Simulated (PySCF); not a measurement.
# Exact simulation of a proton spin system

Molecule: Tolan (SMILES c1c(C#Cc2ccccc2)cccc1).

Molfile (atoms numbered from 1):
```
C14H10
     RDKit          3D

 24 25  0  0  0  0  0  0  0  0999 V2000
   -0.7647   -0.0990   -0.1376 C   0  0  0  0  0  0  0  0  0  0  0  0
    0.4531   -0.1117   -0.1781 C   0  0  0  0  0  0  0  0  0  0  0  0
    1.8768   -0.1266   -0.2233 C   0  0  0  0  0  0  0  0  0  0  0  0
    2.5834   -1.3415   -0.1529 C   0  0  0  0  0  0  0  0  0  0  0  0
    3.9729   -1.3499   -0.1973 C   0  0  0  0  0  0  0  0  0  0  0  0
    4.6819   -0.1538   -0.3127 C   0  0  0  0  0  0  0  0  0  0  0  0
    3.9906    1.0559   -0.3837 C   0  0  0  0  0  0  0  0  0  0  0  0
    2.6011    1.0741   -0.3394 C   0  0  0  0  0  0  0  0  0  0  0  0
   -2.1886   -0.0844   -0.0950 C   0  0  0  0  0  0  0  0  0  0  0  0
   -2.9031    1.0810   -0.4286 C   0  0  0  0  0  0  0  0  0  0  0  0
   -4.2928    1.0896   -0.3861 C   0  0  0  0  0  0  0  0  0  0  0  0
   -4.9936   -0.0575   -0.0126 C   0  0  0  0  0  0  0  0  0  0  0  0
   -4.2943   -1.2181    0.3197 C   0  0  0  0  0  0  0  0  0  0  0  0
   -2.9046   -1.2359    0.2806 C   0  0  0  0  0  0  0  0  0  0  0  0
    2.0252   -2.2755   -0.0640 H   0  0  0  0  0  0  0  0  0  0  0  0
    4.5095   -2.3000   -0.1418 H   0  0  0  0  0  0  0  0  0  0  0  0
    5.7738   -0.1645   -0.3475 H   0  0  0  0  0  0  0  0  0  0  0  0
    4.5407    1.9956   -0.4737 H   0  0  0  0  0  0  0  0  0  0  0  0
    2.0567    2.0188   -0.3937 H   0  0  0  0  0  0  0  0  0  0  0  0
   -2.3514    1.9764   -0.7211 H   0  0  0  0  0  0  0  0  0  0  0  0
   -4.8355    2.0010   -0.6478 H   0  0  0  0  0  0  0  0  0  0  0  0
   -6.0856   -0.0470    0.0194 H   0  0  0  0  0  0  0  0  0  0  0  0
   -4.8380   -2.1191    0.6133 H   0  0  0  0  0  0  0  0  0  0  0  0
   -2.3540   -2.1418    0.5409 H   0  0  0  0  0  0  0  0  0  0  0  0
  1  2  3  0
  2  3  1  0
  3  4  2  0
  4  5  1  0
  5  6  2  0
  6  7  1  0
  7  8  2  0
  1  9  1  0
  9 10  2  0
 10 11  1  0
 11 12  2  0
 12 13  1  0
 13 14  2  0
  8  3  1  0
 14  9  1  0
  4 15  1  0
  5 16  1  0
  6 17  1  0
  7 18  1  0
  8 19  1  0
 10 20  1  0
 11 21  1  0
 12 22  1  0
 13 23  1  0
 14 24  1  0
M  END
```

No solvent, single conformer, non-relativistic Hamiltonian, fast rotation and ring inversion assumed for equivalent nuclei. Coordinates at the PBE0-D3(BJ)/def2-SVP level; J couplings at B3LYP/pcJ-1 (without the spin–dipole term); shielding tensors at B3LYP/pcSseg-1 (GIAO); PySCF 2.14.

Referencing at the same level of theory: 1H (31.38 ppm) against TMS.

Shifts (ppm): H15/H19 7.53, H16/H18 7.32, H17 7.25.
Couplings (Hz): H15–H16, H18–H19: 8.7; H15–H17, H17–H19: 0.9; H15–H18, H16–H19: 0.6; H15–H19: 1.5; H16–H17, H17–H18: 8.4; H16–H18: 1.0.

The 5-spin Hamiltonian (Zeeman plus full scalar coupling among like nuclei) was diagonalised exactly; lines are Lorentzian, 0.4 Hz wide, and the maxima above 3 % are listed with the tallest set to 100.

(1) Give the 1H peak list of this spin system at 300 MHz.

(2) And at 600 MHz?

(3) Among coupled protons with different shifts, which pair is furthest from first order, and how does the field change that?

Results:

(1) 
δ in ppm (height): 7.550 (23), 7.548 (60), 7.546 (27), 7.544 (66), 7.542 (32), 7.537 (21), 7.523 (28), 7.521 (39), 7.518 (87), 7.514 (80), 7.508 (12), 7.354 (28), 7.349 (24), 7.347 (30), 7.343 (15), 7.328 (20), 7.325 (54), 7.322 (100), 7.317 (36), 7.315 (20), 7.299 (32), 7.295 (57), 7.292 (44), 7.289 (12), 7.276 (29), 7.271 (59), 7.267 (30), 7.253 (15), 7.246 (24), 7.244 (30), 7.234 (8), 7.221 (8), 7.218 (13), 7.214 (6)

(2) 
δ in ppm (height): 7.539 (75), 7.537 (75), 7.534 (23), 7.525 (40), 7.525 (37), 7.523 (97), 7.522 (74), 7.519 (13), 7.336 (32), 7.334 (45), 7.332 (18), 7.323 (30), 7.322 (52), 7.321 (100), 7.319 (57), 7.309 (28), 7.306 (55), 7.305 (42), 7.304 (14), 7.264 (24), 7.262 (47), 7.261 (24), 7.252 (17), 7.249 (59), 7.246 (14), 7.236 (12), 7.235 (21), 7.233 (11)

(3) H16 and H17: Δν/J is about 2.5 at 300 MHz (strongly coupled) and 5.0 at 600 MHz (intermediate, with clear roofing). J in Hz doesn't depend on the field, while Δν in Hz grows in proportion to it. The system also holds chemically equivalent protons that couple differently to a partner (AA′BB′ or AA′XX′ type), and that part stays second order at any field.

Unscaled 3J(H,H) at this level run about 10 % above measured values.

Wall-clock times with 24 atoms in the input: B3LYP/pcSseg-1 NMR shielding, 61 s; B3LYP/pcJ-1 indirect spin-spin coupling, 2.7 min. They ran on 2 threads of Intel Xeon Platinum 8259CL. This isn't a like-for-like benchmark. The hosts were shared with other jobs.
